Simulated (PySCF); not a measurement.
# Building multiplets from coupling constants

Geometry:
| atom | x (Å) | y (Å) | z (Å) |
| --- | --- | --- | --- |
| O1 | 2.204 | 0.427 | 0.422 |
| C2 | 1.054 | 0.240 | 0.161 |
| C3 | -0.130 | 1.159 | -0.120 |
| C4 | -1.040 | -0.050 | 0.159 |
| F5 | -2.003 | -0.281 | -0.779 |
| C6 | 0.169 | -1.000 | 0.104 |
| H7 | -0.229 | 2.070 | 0.488 |
| H8 | -0.172 | 1.428 | -1.188 |
| H9 | -1.518 | -0.014 | 1.151 |
| H10 | 0.231 | -1.482 | -0.886 |
| H11 | 0.302 | -1.762 | 0.886 |

Computed data (PySCF): shielding tensors at PBE0/pcSseg-1 (GIAO), J: B3LYP/pcJ-1 (spin–dipole term only in couplings to heteroatoms), geometry from PBE0-D3(BJ)/def2-SVP. Single conformer, averaged over atoms made equivalent by symmetry, fast rotation or ring inversion, relativity neglected, no solvent.

δ = σ(ref) − σ, references computed at the same level: TMS for ¹H (31.27 ppm) and ¹³C (184.41 ppm); ¹⁹F (177.25 ppm) vs CFCl3.

Spectrometer: 600 MHz for ¹H. First-order analysis; couplings under 1 Hz (under 4 Hz in carbon signals) are ignored, and nearly equal couplings are merged; the smaller ones broaden or split the lines further.

Problem. What pattern does H9 show (¹H)?

Solution. A doublet of triplets of triplets at δ 5.01: 63.5 Hz to F5 (1 × ¹⁹F, 2 bonds away), 7.5 Hz to H7/H11 (2 × ¹H, 3 bonds away), 6.3 Hz to H8/H10 (2 × ¹H, 3 bonds away). Lines in Hz from the centre (relative intensity): +45.5 (1), +39.2 (2), +38.0 (2), +33.0 (1), +31.8 (4), +30.6 (1), +25.4 (2), +24.2 (2), +17.9 (1), -17.9 (1), -24.2 (2), -25.4 (2), -30.6 (1), -31.8 (4), -33.0 (1), -38.0 (2), -39.2 (2), -45.5 (1). The outer lines are 91.1 Hz apart, the sum of the couplings kept, or 0.152 ppm at this field.

Problem. What pattern does C4 show in the proton-coupled ¹³C spectrum?

Solution. A doublet of doublets of triplets at δ 78.0: 270.0 Hz to F5 (1 × ¹⁹F, 1 bond away), 166.0 Hz to H9 (1 × ¹H, 1 bond away), 7.6 Hz to H8/H10 (2 × ¹H, 2 bonds away). Lines in Hz from the centre (relative intensity): +225.6 (1), +218.0 (2), +210.4 (1), +59.6 (1), +52.0 (2), +44.4 (1), -44.4 (1), -52.0 (2), -59.6 (1), -210.4 (1), -218.0 (2), -225.6 (1). The outer lines are 451.2 Hz apart, the sum of the couplings kept, or 2.991 ppm at this field.

Problem. What pattern does F5 show (¹⁹F)?

Solution. A doublet of triplets of triplets at δ -196.2: 63.5 Hz to H9 (1 × ¹H, 2 bonds away), 22.1 Hz to H8/H10 (2 × ¹H, 3 bonds away), 6.8 Hz to H7/H11 (2 × ¹H, 3 bonds away). Lines in Hz from the centre (relative intensity): +60.6 (1), +53.9 (2), +47.0 (1), +38.5 (2), +31.8 (4), +24.9 (2), +16.4 (1), +9.7 (2), +2.9 (1), -2.9 (1), -9.7 (2), -16.4 (1), -24.9 (2), -31.8 (4), -38.5 (2), -47.0 (1), -53.9 (2), -60.6 (1). The outer lines are 121.3 Hz apart, the sum of the couplings kept, or 0.215 ppm at this field.

Problem. What pattern does C2 show in the proton-coupled ¹³C spectrum?

Solution. A doublet of triplets of triplets at δ 201.9: 22.7 Hz to F5 (1 × ¹⁹F, 3 bonds away), 7.8 Hz to H8/H10 (2 × ¹H, 2 bonds away), 4.3 Hz to H7/H11 (2 × ¹H, 2 bonds away). Lines in Hz from the centre (relative intensity): +23.4 (1), +19.1 (2), +15.7 (2), +14.8 (1), +11.3 (4), +7.8 (1), +7.0 (2), +3.5 (2), +0.8 (1), -0.8 (1), -3.5 (2), -7.0 (2), -7.8 (1), -11.3 (4), -14.8 (1), -15.7 (2), -19.1 (2), -23.4 (1). The outer lines are 46.9 Hz apart, the sum of the couplings kept, or 0.311 ppm at this field.

Unscaled 3J(H,H) at this level run about 10 % above measured values. 3J across rotatable bonds or in flexible rings reflects this conformer alone.

Wall-clock times with 11 atoms in the input: PBE0/pcSseg-1 NMR shielding, 18 s; B3LYP/pcJ-1 indirect spin-spin coupling, 36 s. They ran on one thread (processor not recorded). This isn't a like-for-like benchmark.
